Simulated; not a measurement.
# HgO (Pnma, No. 62)

Computed with HSE06 (PAW).

Run with plane-wave cutoff 500 eV, 4×4×6 k mesh (along the axes of the cell as run), gaussian smearing 0.02 eV, scalar-relativistic PAW data made under PBE.

Cell (relaxed with PBEsol):

```
HgO
1.0
    6.61609     0.00000     0.00000
    0.00000     5.55422     0.00000
    0.00000     0.00000     3.57877
Hg O
4 4
Direct
  0.61503   0.75000   0.74691
  0.38497   0.25000   0.25309
  0.88497   0.25000   0.24691
  0.11503   0.75000   0.75309
  0.86346   0.75000   0.07701
  0.13654   0.25000   0.92299
  0.63654   0.25000   0.57701
  0.36346   0.75000   0.42299
```

| Quantity | Result |
|---|---|
| band gap | 2.53 eV (on the SCF k mesh) |

Note: cell and atoms aren't relaxed at this level (largest force component 0.17 eV/Å, pressure 1.4 GPa); the cell has widely spaced layers and the level no dispersion term, so their spacing and the moduli can rest on weak binding.

Spin–orbit coupling is not included.

The computed numbers hold no vibrational or temperature effects.

The program is a quantum-chemistry and plane-wave code.
